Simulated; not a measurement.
System: C₂H₁₀N₂Si, net charge 0, singlet state. SMILES: C[Si](C)(N)N
Structure (B3LYP-D3(BJ)/def2-TZVP minimum search):
```xyz
15

C      0.9644    -0.8531     1.3406
Si     0.0073    -0.0002    -0.0291
C     -1.4796     0.8638     0.7210
N     -0.3374    -1.2341    -1.1815
N      0.8565     1.2233    -0.8959
H      0.3760    -1.6464     1.8103
H      1.8852    -1.2996     0.9591
H      1.2363    -0.1407     2.1230
H     -2.0893     0.1585     1.2903
H     -1.1793     1.6631     1.4044
H     -2.1116     1.3043    -0.0532
H     -0.8128    -1.0211    -2.0439
H     -0.4923    -2.1875    -0.8972
H      1.6812     1.0030    -1.4312
H      0.8618     2.1798    -0.5815
```
Charge 0, spin multiplicity 1.


Wanted: enthalpy of formation at 298 K (from the atomisation energy, B3LYP-D3(BJ)/def2-TZVP harmonic zero-point and thermal terms from the program, and the atoms' enthalpies of formation in the G2/97 table, which holds older values for B and Si; no spin-orbit terms, and no core term in the frozen-core levels), in eV. Valence correlation only, unless marked. Open shells are spin-unrestricted. Spin-orbit coupling is left out. Non-relativistic. The coupled-cluster limit lacks core correlation, which all-electron functionals hold. Basis-set limits of correlation are two-point, X^-3; Hartree-Fock from the larger set.

```tsv
level	program	enthalpy of formation at 298 K (eV)
BLYP-D4/def2-TZVPD	unnamed code + dftd4	-2.82
BLYP/def2-TZVPD	unnamed code	-2.13
B97M-V/def2-TZVPD	unnamed code	-2.88
PBE0-D4/def2-TZVPD	unnamed code + dftd4	-2.82
r2SCAN0-D4/def2-TZVPD	unnamed code + dftd4	-2.09
r2SCAN0/def2-TZVPD	unnamed code	-2.00
HSE06/def2-TZVPD	unnamed code	-2.61
```

Task: Predict the CCSD(T)/CBS(cc-pV(T+d)Z,cc-pV(Q+d)Z) result.

Result: -2.98 eV, so HSE06/def2-TZVPD differs from it by 0.37 eV.
